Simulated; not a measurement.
## Lattice constants (Å) in related cells

A. GaN (wurtzite, P6₃mc)
B. AlN (wurtzite, P6₃mc)

Plane-wave PAW calculations with the program, its default PAW set. Each column's cells are at rest at that level. Cells are local rest points, mostly with their start's symmetry. Distinct lengths of the conventional cell; for sheets those of the run's cell.

| cell | PBE | r2SCAN (own geometry) |
|---|---|---|
| A | 3.218, 5.243 | 3.183, 5.184 |
| B | 3.130, 5.018 | 3.107, 4.979 |

With PBE the first length of A exceeds that of B by 0.088 Å. With r2SCAN (own geometry) the first length of A exceeds that of B by 0.076 Å.
